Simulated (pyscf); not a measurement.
# Hydrogen shift: •HC=CH–CH₃ → H₂C=C•–CH₃

Gas phase, doublet surface, charge 0. Bonds broken: C2–H7. Bonds formed: C3–H7. Optimised with ωB97X-D3(BJ)/def2-SVP in PySCF. MP2 and CC: frozen core, UHF for open shells. ΔMP2 is the change of the MP2 total energy from the triple- to the quadruple-zeta basis.

Transition state (Å):

```xyz
8

C     -1.4238     0.8176    -0.0566
C     -0.3032    -0.1381    -0.2845
C      0.1573    -1.1633    -0.9353
H     -2.2717     0.5794    -0.7232
H     -1.7723     0.7692     0.9865
H     -1.1011     1.8515    -0.2540
H      0.8804    -0.5905    -0.0415
H     -0.0592    -1.9123    -1.7131
```

One imaginary mode, 2164i cm⁻¹; descent along it reached the two sides named.

| bond | change | reactant side (Å) | saddle | product side |
|---|---|---|---|---|
| C2–H7 | breaks | 1.101 | 1.290 | 2.115 |
| C3–H7 | forms | 2.081 | 1.285 | 1.097 |

Electronic energies relative to the reactant's lowest minimum found (eV):

| level | barrier | reaction energy | reverse barrier |
|---|---|---|---|
| ωB97X-D3(BJ)/def2-TZVP | 2.08 | -0.19 | 2.27 |
| PBE/def2-TZVP | 1.82 | -0.24 | 2.06 |
| r²SCAN/def2-TZVP | 2.02 | -0.22 | 2.24 |
| B3LYP-D3(BJ)/def2-TZVP | 2.04 | -0.21 | 2.25 |
| PBE0-D3(BJ)/def2-TZVP | 1.99 | -0.21 | 2.20 |
| M06-2X/def2-TZVP | 2.07 | -0.18 | 2.25 |
| ωB97M-D3(BJ)/def2-TZVP | 2.04 | -0.19 | 2.23 |
| HF/def2-TZVP | 2.75 | -0.15 | 2.90 |
| MP2/def2-QZVPP | 1.77 | -0.19 | 1.96 |
| CCSD/def2-TZVPP | 2.18 | -0.16 | 2.34 |
| CCSD(T)/def2-TZVPP | 2.09 | -0.16 | 2.26 |
| CCSD(T)/def2-TZVPP + ΔMP2(QZVPP) | 2.06 | -0.17 | 2.23 |

With CCSD(T)/def2-TZVPP + ΔMP2(QZVPP) energies and thermal terms (ideal gas, 1 atm, RRHO with modes under 100 cm⁻¹ raised to 100, one conformer, R ln 2 for rigid chiral ones), in eV:

| T (K) | ΔH‡ | ΔG‡ | ΔH | ΔG |
|---|---|---|---|---|
| 298 | 1.90 | 1.87 | -0.17 | -0.18 |
| 600 | 1.91 | 1.83 | -0.17 | -0.19 |
| 900 | 1.90 | 1.79 | -0.17 | -0.20 |
| 1200 | 1.89 | 1.75 | -0.17 | -0.21 |

The same reactants have a lower exit, to HC≡CH + CH₃• (no saddle counted: cutting one bond, which may have a small barrier of its own, costs +1.34 eV at ωB97M-D3(BJ), against +2.04 eV here). •HC=CH–CH₃ lies 1.07 eV over its isomer •H₂C–CH=CH₂, and others may lie lower still (electronic energy, ωB97M-D3(BJ)). H₂C=C•–CH₃ lies 0.88 eV over its isomer •H₂C–CH=CH₂, and others may lie lower still (electronic energy, ωB97M-D3(BJ)). One saddle was located; it need not be the lowest between these sides. The CCSD(T) − MP2 part came from the unnamed code, without density fitting, on the same reference. A UHF reference is spin-contaminated (<S²> up to 0.95), which harms MP2 most.
